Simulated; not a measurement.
Input:

Input:
```yaml
crystal:
  periodic: [false, false, false]
  atoms:
    - {symbol: C, position_ang: [1.12919533, -0.39406295, -0.00164990]}
    - {symbol: C, position_ang: [-0.14143027, 0.51242111, -0.00266185]}
    - {symbol: O, position_ang: [-1.28208088, -0.15550863, 0.00560815]}
    - {symbol: H, position_ang: [0.02137937, 1.21875287, 0.88106336]}
    - {symbol: H, position_ang: [0.01494044, 1.20774330, -0.89622607]}
    - {symbol: H, position_ang: [2.06517780, 0.18990598, -0.00865831]}
    - {symbol: H, position_ang: [1.11748454, -1.03576096, 0.88706791]}
    - {symbol: H, position_ang: [1.11107452, -1.04672109, -0.88224163]}
basis:
  gaussian:
    orbitals: 6-31G
total_charge: -1
magnetization: {spin_polarized: false}
correlation: {method: ccsd_t, electrons: outside_noble_gas}
```

Question: Which total energy does the run end on?

Answer: -153.71382 Eh (CCSD(T)/6-31G). The basis has 37 functions.

It need not be the lowest isomer of its formula. Whether it binds its extra electron was not tested at this geometry.
